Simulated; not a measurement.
Compare A (`CC=C=C=CC`) with its isomer B (`CC1C=CC=C1`).

Program: an electronic-structure code. Geometries: PBE0-D4/def2-TZVP. ΔE: electronic, gas phase. CBS: MP2 limit from def2 TZ/QZ plus the TZ coupled-cluster correction, frozen cores. Functionals use def2-TZVPP. B3LYP here is the variant with VWN-RPA as its local correlation; programs differ in this.

A:

```xyz
14

C    -1.8380   -1.5144    1.5523
C    -0.4404   -1.7153    1.0673
C     0.2311   -0.8513    0.3405
C     0.8745   -0.0178   -0.3589
C     1.5405    0.8505   -1.0855
C     1.0057    2.1687   -1.5386
H    -2.4942   -2.3089    1.1825
H    -1.8780   -1.5553    2.6457
H    -2.2371   -0.5544    1.2261
H     0.0495   -2.6485    1.3407
H     2.5572    0.5995   -1.3839
H     1.0143    2.2353   -2.6314
H    -0.0149    2.3240   -1.1894
H     1.6299    2.9881   -1.1674
```

B:

```xyz
14

C     0.478   -1.651    0.544
C     0.011   -0.545   -0.399
C     0.971    0.595   -0.535
C     0.348    1.746   -0.242
C    -1.041    1.461    0.110
C    -1.251    0.139    0.029
H     1.409   -2.098    0.190
H    -0.271   -2.443    0.616
H     0.649   -1.250    1.545
H    -0.152   -0.986   -1.396
H     2.006    0.474   -0.828
H     0.789    2.735   -0.259
H    -1.771    2.209    0.391
H    -2.175   -0.385    0.234
```

Question: Which is lower in electronic energy at CCSD(T)/CBS, and by how much? (An estimate is asked.)

Answer: the program gave: B, by 155.3 kJ/mol.

Question: Give E(B) − E(A) in kJ/mol with CCSD/def2-TZVPP, MP2/def2-TZVPP, CCSD(T)/def2-TZVPP, PBE0-D4, r2SCAN-D4, B3LYP-D4, B2PLYP. (Best estimate.)

Answer: The calculation gave: CCSD/def2-TZVPP -156.4, MP2/def2-TZVPP -168.5, CCSD(T)/def2-TZVPP -154.3, PBE0-D4 -151.0, r2SCAN-D4 -131.7, B3LYP-D4 -124.0, B2PLYP -132.6. None reverses the order clearly.

Largest T1 diagnostic: 0.013.

The D4 term adds −11.6 kJ/mol with B3LYP and −5.9 kJ/mol with PBE0; it sums over pairs of atoms, weighted by their polarisabilities, and B3LYP, whose exchange is more repulsive, gets the larger term. In def2-TZVPP, CCSD(T) changes the Hartree–Fock value by −10.2 kJ/mol (the triples alone add +2.1 kJ/mol) and MP2 changes it by −24.5 kJ/mol.

Wall-clock times of runs on species here (14 atoms): PBE0-D4/def2-TZVPP single point (2 runs), 9.5 to 11 s each on 2 to 4 threads, plus one NVIDIA H100 GPU for one of the runs; B3LYP-D4/def2-TZVPP single point (2 runs), 9 to 17 s each on 2 to 4 threads, plus one NVIDIA H100 GPU for one of the runs; PBE0-D4/def2-TZVP relaxation (2 runs), 17 to 67 s each on 2 to 4 threads, plus one NVIDIA H100 GPU for one of the runs; CCSD(T)/def2-TZVPP single point (2 runs), 16 s to 19 min each on 2 to 4 threads, plus one NVIDIA H100 GPU for one of the runs. They ran on AMD EPYC or AMD EPYC 7R13. The hosts and some GPUs were shared with other jobs. The program was a development build.
